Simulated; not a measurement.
Input for the program: R-CCSD(T)/aug-cc-pV(D+d)Z on Si2H6 (SMILES [SiH3][SiH3]) with ghost functions, monomers drawn apart or pushed together. Files ending in .json are basis or fitting sets from the Basis Set Exchange.

Input:
```yaml
crystal:
  periodic: [false, false, false]
  atoms:
    - {symbol: Si, position_ang: [0.51593012, -1.28076059, 4.93512002]}
    - {symbol: Si, position_ang: [0.63296458, 1.05354196, 5.09122425]}
    - {symbol: H, position_ang: [0.80422978, -1.91098018, 6.25251288]}
    - {symbol: H, position_ang: [1.51135027, -1.80795279, 3.97140952]}
    - {symbol: H, position_ang: [-0.83749732, -1.72541482, 4.52457532]}
    - {symbol: H, position_ang: [0.96683656, 1.47757214, 6.47834610]}
    - {symbol: H, position_ang: [-0.66433907, 1.68156553, 4.74278764]}
    - {symbol: H, position_ang: [1.68569219, 1.60048852, 4.20167359]}
basis:
  gaussian:
    orbitals: aug-cc-pV_D+d_Z.json
    ghost_atoms:
      - {symbol: N, position_ang: [-0.41246894, 0.18904168, 0.96084620]}
      - {symbol: H, position_ang: [-0.35981099, -0.69423092, 0.46676276]}
      - {symbol: H, position_ang: [-1.36152978, 0.53396089, 0.87454400]}
      - {symbol: H, position_ang: [0.19811306, 0.84359086, 0.48555377]}
magnetization: {spin_polarized: false}
correlation: {method: ccsd_t, electrons: outside_noble_gas}
scf: {lower_state_search: off}
```

The log:

```
WARN dft: RAYON_NUM_THREADS=1 ignored (pool sized by the plan → 1); use --threads N
Functional definition: HF
these checks for a lower state are left out or cut short: stability, starts, cluster_reference, orbital_swaps, neighbouring_geometries, increment
integrals: 0.56 GiB planned
1574 factors; integrals over basis functions are off by at most 7.9e-4 eV
mean field: 0.50 GiB planned
mean field evaluation 1: about -15818.2051 eV, gradient 1.3e1 eV
mean field evaluation 2: about -15818.2051 eV, gradient 1.3e1 eV
mean field evaluation 4: about -15819.3629 eV, gradient 5.1e-1 eV
mean field evaluation 8: about -15819.3652 eV, gradient 7.2e-5 eV
mean field -15819.36521354 eV, -581.3509488466 hartree, gradient 2.1e-6 eV, S^2 0.000000; 0 other end points of the search recorded, 0 dependent functions left out
10 core orbitals not correlated
reference -15819.36521354 eV, -581.3509488466 hartree; 7, 7 occupied and 151, 151 virtual orbitals, 1574 factors
second order -6.08959898 eV of doubles, -0.00000000 eV of singles
coupled cluster: 1.42 GiB planned
cycle   1  -7.16198298 eV  change    -1.1e0 eV  update   7.7e-2
cycle   2  -7.53758381 eV  change   -3.8e-1 eV  update   2.6e-2
cycle   3  -7.55020954 eV  change   -1.3e-2 eV  update   6.6e-3
cycle   4  -7.54683923 eV  change    3.4e-3 eV  update   2.4e-3
cycle   5  -7.54619478 eV  change    6.4e-4 eV  update   6.7e-4
cycle   6  -7.54613014 eV  change    6.5e-5 eV  update   1.7e-4
cycle   7  -7.54612847 eV  change    1.7e-6 eV  update   4.6e-5
cycle   8  -7.54613802 eV  change   -9.5e-6 eV  update   1.3e-5
perturbative correction -0.19242647 eV, -0.0070715422 hartree
Total energy: -15827.10377802 eV, -581.6353358459 hartree
Checks for a lower state left out: stability, starts, cluster_reference, orbital_swaps, neighbouring_geometries, increment
```

Self-consistency was reached.

Cost: very roughly 29 core-seconds.
